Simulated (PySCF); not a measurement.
Zinc-blende AlP: correlation energy from several methods in one and the same small orbital space (PySCF; 2 atoms at the zone centre, 8 electrons in 22 orbitals, empty ones MP2 natural orbitals of a TZ basis, lattice constant set to 8.1945 Å). Its volume lies 237 % above that of the crystal's usual cell. It tests the methods against each other and lies far from the crystal's limit.

CCSD(T) gives -2.8572 eV per atom.

Question: What share of it do MP2, CCSD recover?

Answer: MP2 73.8 %; CCSD 87.9 %.

| method | E_corr (eV per atom) | share of CCSD(T) (%) | difference (meV) |
|---|---|---|---|
| MP2 | -2.1074 | 73.8 | 750 |
| CCSD | -2.5118 | 87.9 | 345 |
| CCSD(T) | -2.8572 | 100.0 | 0 |

MP2, (T) and (Q) use filled levels shifted down by the Madelung term, which in so small a cell is a large part of the gap, so these rows hang on it.

CCSD(T) is the highest level reached here, not an exact value.
